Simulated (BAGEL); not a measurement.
# C2H4FNO (SMILES C/N=C(/O)F): a chain of runs

We compute a single-point energy (HF/ANO-RCC-VDZP), then the energy (CASSCF(2,2)/ANO-RCC-VDZP) of C2H4FNO. 

The calculation is run with BAGEL 1.2.2.

1 further run of the same task is left out (it didn't finish).

### 1 Starting point

C2H4FNO has 9 atoms, charge 0, and is taken as a singlet. As SMILES, `C/N=C(/O)F`. The shape is that of a PBE0-D4/def2-TZVP optimisation. This is one conformer, not always the lowest.

Bond lengths: C1–N2 1.441 Å, N2–C3 1.244 Å, C3–O4 1.328 Å, C3–F5 1.328 Å, C1–H6 1.093 Å, C1–H7 1.093 Å, C1–H8 1.094 Å, O4–H9 0.965 Å. Some angles: C1–N2–C3 121.0°, N2–C3–O4 125.4°, N2–C3–F5 126.3°, O4–C3–F5 108.4°, N2–C1–H6 109.1°, N2–C1–H7 109.1°, N2–C1–H8 114.1°, C3–O4–H9 106.2°, H6–C1–H7 107.0°, H6–C1–H8 108.6°.

### 2 A single-point energy at HF/ANO-RCC-VDZP (DKH2, density fitting with svp-jkfit, Cartesian functions) (run 1)

The input, input.json:

```json
{ "bagel": [

{
  "title": "molecule",
  "basis": "ano-rcc-vdzp.json",
  "df_basis": "svp-jkfit",
  "angstrom": true,
  "cartesian": true,
  "dkh": true,
  "finite_nucleus": true,
  "geometry": [
    { "atom": "C", "xyz": [    1.128200,    0.409700,    0.602900 ] },
    { "atom": "N", "xyz": [    0.237000,   -0.519200,   -0.045400 ] },
    { "atom": "C", "xyz": [   -0.887500,   -0.159600,   -0.437800 ] },
    { "atom": "O", "xyz": [   -1.775900,   -0.939200,   -1.043000 ] },
    { "atom": "F", "xyz": [   -1.406500,    1.057900,   -0.326400 ] },
    { "atom": "H", "xyz": [    2.061600,    0.464500,    0.037400 ] },
    { "atom": "H", "xyz": [    1.378300,    0.031500,    1.597100 ] },
    { "atom": "H", "xyz": [    0.721900,    1.420000,    0.705400 ] },
    { "atom": "H", "xyz": [   -1.368600,   -1.811800,   -1.107200 ] }
  ]
},
{
  "title": "hf"
},
{
  "title": "print",
  "file": "orbitals.molden",
  "orbitals": true
}

]}
```

The basis set ANO-RCC-VDZP is read from a file made from the Basis Set Exchange's data (not shown).

Started as:

```sh
$ BAGEL_NUM_THREADS=1 BAGEL input.json > input.out
```

The program printed:

```text
* using 1 threads per process

  ===============================================================
  ===============================================================

  Cartesian basis functions are used
  *** Geometry ***

  { "atom" : "C", "xyz" : [      2.131989,      0.774221,      1.139316 ] },
  { "atom" : "N", "xyz" : [      0.447865,     -0.981146,     -0.085794 ] },
  { "atom" : "C", "xyz" : [     -1.677132,     -0.301600,     -0.827322 ] },
  { "atom" : "O", "xyz" : [     -3.355965,     -1.774831,     -1.970984 ] },
  { "atom" : "F", "xyz" : [     -2.657900,      1.999141,     -0.616807 ] },
  { "atom" : "H", "xyz" : [      3.895859,      0.877778,      0.070676 ] },
  { "atom" : "H", "xyz" : [      2.604610,      0.059526,      3.018082 ] },
  { "atom" : "H", "xyz" : [      1.364193,      2.683411,      1.333013 ] },
  { "atom" : "H", "xyz" : [     -2.586279,     -3.423806,     -2.092305 ] },

  Number of auxiliary basis functions:      537

  Since a DF basis is specified, we compute 2- and 3-index integrals:
    o Being stored without compression. Storage requirement is 0.039 GB

  Number of basis functions:       95
  Number of electrons      :       40

    * METHOD: MOLECULE                             0.61

  *** RHF ***

  === Nuclear Repulsion ===
   181.1654126322

      * DIIS with orbital gradients will be used.

  === RHF iteration (ano-rcc-vdzp.json) ===
      0       -260.22315901          0.15798352           0.08
      1       -179.40917751          0.17426764           0.08
      2       -282.10219044          0.13855190           0.08
      3       -299.79143303          0.08644235           0.08
      4       -305.06736718          0.04769932           0.08
      5       -306.04756222          0.02625868           0.08
      6       -306.52033197          0.01132625           0.08
      7       -306.61798243          0.00382640           0.08
      8       -306.62835217          0.00161062           0.08
      9       -306.63010034          0.00053608           0.08
     10       -306.63065306          0.00033765           0.08
     11       -306.63080221          0.00006105           0.08
     12       -306.63080851          0.00002696           0.08
     13       -306.63080934          0.00000815           0.08
     14       -306.63080941          0.00000325           0.08
     15       -306.63080942          0.00000098           0.08
     16       -306.63080942          0.00000051           0.08
     17       -306.63080942          0.00000016           0.08
     18       -306.63080942          0.00000005           0.08
     19       -306.63080942          0.00000003           0.08
     20       -306.63080942          0.00000001           0.08
    * SCF iteration converged.

    * Permanent dipole moment:
           (   -0.379986,     0.279162,    -0.088633) a.u.

    * METHOD: HF                                   2.34

    * METHOD: PRINT                                0.02

  ===============================================================
```

Wall time 3.3 s (1 thread of Arm Neoverse V1, shared host); peak memory 0.14 GiB.

### 3 A single-point energy at CASSCF(2,2)/ANO-RCC-VDZP (DKH2, density fitting with svp-jkfit, Cartesian functions, micro iterations 50) (run 2)

The input, input.json:

```json
{ "bagel": [

{
  "title": "molecule",
  "basis": "ano-rcc-vdzp.json",
  "df_basis": "svp-jkfit",
  "angstrom": true,
  "cartesian": true,
  "dkh": true,
  "finite_nucleus": true,
  "geometry": [
    { "atom": "C", "xyz": [       1.128200,       0.409700,       0.602900 ] },
    { "atom": "N", "xyz": [       0.237000,      -0.519200,      -0.045400 ] },
    { "atom": "C", "xyz": [      -0.887500,      -0.159600,      -0.437800 ] },
    { "atom": "O", "xyz": [      -1.775900,      -0.939200,      -1.043000 ] },
    { "atom": "F", "xyz": [      -1.406500,       1.057900,      -0.326400 ] },
    { "atom": "H", "xyz": [       2.061600,       0.464500,       0.037400 ] },
    { "atom": "H", "xyz": [       1.378300,       0.031500,       1.597100 ] },
    { "atom": "H", "xyz": [       0.721900,       1.420000,       0.705400 ] },
    { "atom": "H", "xyz": [      -1.368600,      -1.811800,      -1.107200 ] }
  ]
},

{ "title": "hf" },

{ "title": "casscf", "nstate": 1, "nact": 2, "nclosed": 19, "active": [17, 33], "maxiter": 200, "natocc": true, "maxiter_micro": 50 },

{ "title": "print", "file": "orbitals.molden", "orbitals": true }

]}
```

The basis set ANO-RCC-VDZP is read from a file made from the Basis Set Exchange's data (not shown).

Started as:

```sh
$ BAGEL_NUM_THREADS=1 BAGEL input.json > input.out
```

The program printed:

```text
* using 1 threads per process

  ===============================================================
  ===============================================================

  Cartesian basis functions are used
  *** Geometry ***

  { "atom" : "C", "xyz" : [      2.131989,      0.774221,      1.139316 ] },
  { "atom" : "N", "xyz" : [      0.447865,     -0.981146,     -0.085794 ] },
  { "atom" : "C", "xyz" : [     -1.677132,     -0.301600,     -0.827322 ] },
  { "atom" : "O", "xyz" : [     -3.355965,     -1.774831,     -1.970984 ] },
  { "atom" : "F", "xyz" : [     -2.657900,      1.999141,     -0.616807 ] },
  { "atom" : "H", "xyz" : [      3.895859,      0.877778,      0.070676 ] },
  { "atom" : "H", "xyz" : [      2.604610,      0.059526,      3.018082 ] },
  { "atom" : "H", "xyz" : [      1.364193,      2.683411,      1.333013 ] },
  { "atom" : "H", "xyz" : [     -2.586279,     -3.423806,     -2.092305 ] },

  Number of auxiliary basis functions:      537

  Since a DF basis is specified, we compute 2- and 3-index integrals:
    o Being stored without compression. Storage requirement is 0.039 GB

  Number of basis functions:       95
  Number of electrons      :       40

    * METHOD: MOLECULE                             0.61

  *** RHF ***

  === Nuclear Repulsion ===
   181.1654126322

      * DIIS with orbital gradients will be used.

  === RHF iteration (ano-rcc-vdzp.json) ===
      0       -260.22315901          0.15798352           0.08
      1       -179.40917751          0.17426764           0.08
      2       -282.10219044          0.13855190           0.08
      3       -299.79143303          0.08644235           0.08
      4       -305.06736718          0.04769932           0.08
      5       -306.04756222          0.02625868           0.08
      6       -306.52033197          0.01132625           0.08
      7       -306.61798243          0.00382640           0.08
      8       -306.62835217          0.00161062           0.08
      9       -306.63010034          0.00053608           0.08
     10       -306.63065306          0.00033765           0.08
     11       -306.63080221          0.00006105           0.08
     12       -306.63080851          0.00002696           0.08
     13       -306.63080934          0.00000815           0.08
     14       -306.63080941          0.00000325           0.08
     15       -306.63080942          0.00000098           0.08
     16       -306.63080942          0.00000051           0.08
     17       -306.63080942          0.00000016           0.08
     18       -306.63080942          0.00000005           0.08
     19       -306.63080942          0.00000003           0.08
     20       -306.63080942          0.00000001           0.08
    * SCF iteration converged.

    * Permanent dipole moment:
           (   -0.379986,     0.279162,    -0.088633) a.u.

    * METHOD: HF                                   2.32

  ---------------------------
      CASSCF calculation
  ---------------------------

    ==== Active orbitals : =====
         Orbital 17
         Orbital 33
    ============================

    * nstate   :      1
    * nclosed  :     19
    * nact     :      2
    * nvirt    :     74
  === CASSCF iteration (ano-rcc-vdzp.json) ===

    * Using the second-order algorithm

      0  0      -306.63110146     6.55e-05      0.03

      1  0      -306.63500493     5.13e-04      0.34

      2  0      -306.63563561     1.01e-04      0.43

      3  0      -306.63564674     7.01e-06      0.51

      4  0      -306.63564680     8.43e-07      0.51

      5  0      -306.63564680     8.95e-08      0.46

      6  0      -306.63564680     9.65e-09      0.51

    * Second-order optimization converged. *

     guess   0:   closed 1.                   open ..

  === FCI iteration ===

      0  0      -306.63072314     4.58e-02      0.00
      1  0      -306.63564680     2.50e-08      0.00
      2  0 *    -306.63564680     1.12e-15      0.00

     * ci vector, state   0, <S^2> = 0.0000
       2.     0.9985575015
       .2    -0.0536927944

    * METHOD: CASSCF                               3.87

    * METHOD: PRINT                                0.02

  ===============================================================
```

Wall time 7.2 s (1 thread of Arm Neoverse V1, shared host); peak memory 0.15 GiB.

### 4 Results

| quantity | value |
| --- | --- |
| run 1, HF/ANO-RCC-VDZP: total energy | -306.63081 Eh |
| run 1, HF/ANO-RCC-VDZP: dipole moment | 1.22 D |
| run 1, HF/ANO-RCC-VDZP: HOMO energy | -11.18 eV |
| run 1, HF/ANO-RCC-VDZP: LUMO energy | 2.19 eV |
| run 1, HF/ANO-RCC-VDZP: HOMO–LUMO gap | 13.37 eV |
| run 2, CASSCF(2,2)/ANO-RCC-VDZP: total energy | -306.63565 Eh |
